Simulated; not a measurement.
Input file:

```yaml
crystal:
  periodic: [false, false, false]
  atoms:
    - {symbol: B, position_ang: [0.000000, -0.564500, 1.717940]}
    - {symbol: Si, position_ang: [0.000000, 0.370053, 0.040934]}
    - {symbol: N, position_ang: [0.000000, -0.439646, -1.417676]}
    - {symbol: H, position_ang: [0.000000, 1.852957, 0.133591]}
basis:
  gaussian: {orbitals: cc-pVDZ}
total_charge: 1
magnetization: {spin_polarized: false, initial_magnetization: 4}
hamiltonian: {xc: hf}
accuracy: high
scf: {lower_state_search: full}
output: {orbitals: {seedname: orbitals}}
```

```sh
$ dft run in.yaml --threads 1 --pin off --events-out ev --progress --plain --max-ram 2393MiB
```

Output:

```
1109 factors; integrals over basis functions are off by at most 3.3e-9 eV
mean field evaluation 1: about -10013.2789 eV, gradient 2.3e1 eV
mean field evaluation 2: about -10013.3636 eV, gradient 2.3e1 eV
mean field evaluation 4: about -10017.3333 eV, gradient 4.3e0 eV
mean field evaluation 8: about -10017.7092 eV, gradient 8.5e-1 eV
mean field evaluation 16: about -10017.7486 eV, gradient 3.2e-6 eV
mean field evaluation 32: about -10017.6481 eV, gradient 6.5e-1 eV
mean field evaluation 64: about -10016.6331 eV, gradient 1.2e0 eV
mean field evaluation 96: about -10011.6105 eV, gradient 6.5e0 eV
mean field evaluation 128: about -10015.3656 eV, gradient 5.2e0 eV
mean field evaluation 160: about -9995.0604 eV, gradient 5.0e1 eV
mean field evaluation 192: about -9955.9239 eV, gradient 1.1e2 eV
mean field evaluation 224: about -9942.5769 eV, gradient 1.1e2 eV
mean field evaluation 256: about -9951.8034 eV, gradient 7.6e1 eV
mean field evaluation 288: about -10017.0157 eV, gradient 1.3e-3 eV
mean field evaluation 320: about -10017.0157 eV, gradient 2.4e-3 eV
mean field evaluation 352: about -10008.5509 eV, gradient 2.5e1 eV
mean field evaluation 384: about -10017.0157 eV, gradient 7.5e-8 eV
mean field evaluation 416: about -10017.0157 eV, gradient 2.1e-5 eV
mean field evaluation 448: about -10017.0157 eV, gradient 2.8e-3 eV
mean field -10017.74864475 eV, -368.1454724208 hartree, gradient 2.9e-8 eV, S^2 6.000000; 7 other end points of the search recorded, 0 dependent functions left out
reference -10017.74864475 eV, -368.1454724208 hartree; 15, 11 occupied and 36, 40 virtual orbitals, 1109 factors
Total energy: -10017.74864475 eV, -368.1454724208 hartree
```

Ran on 1 thread of Intel Xeon Platinum 8175M, shared host: 7 s wall, 0.17 GiB peak host memory.
